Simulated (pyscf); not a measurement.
Optimised with ωB97X-D3(BJ)/def2-SVP in PySCF.

### Question
For the elementary gas-phase step F–C•(F)–O–SiH₃ + HF -> HO–SiH₃ + F–C•(F)–F (doublet surface; C–O, F–H broken, H–O, C–F formed), what barrier and reaction energy does ωB97M-D3(BJ)/def2-TZVP give, measured from the separated reactants?

### Answer
ΔE‡ = 2.65 eV, ΔE = +0.13 eV. Zero-point energy shifts the barrier by +0.02 eV. It is a four-centre exchange, with an imaginary mode of 531i cm⁻¹. On the reactant side the descent ends in a complex (not fully relaxed), 0.18 eV under the separated species and 2.91 eV under the saddle at ωB97X-D3(BJ)/def2-TZVP. The same reactants have a lower exit, to O=C(F)–F + SiH₃• + HF (no saddle counted: cutting one bond, which may have a small barrier of its own, costs +0.97 eV at ωB97M-D3(BJ), against +2.65 eV here). This is the saddle that the search found; another between the same sides may lie lower.
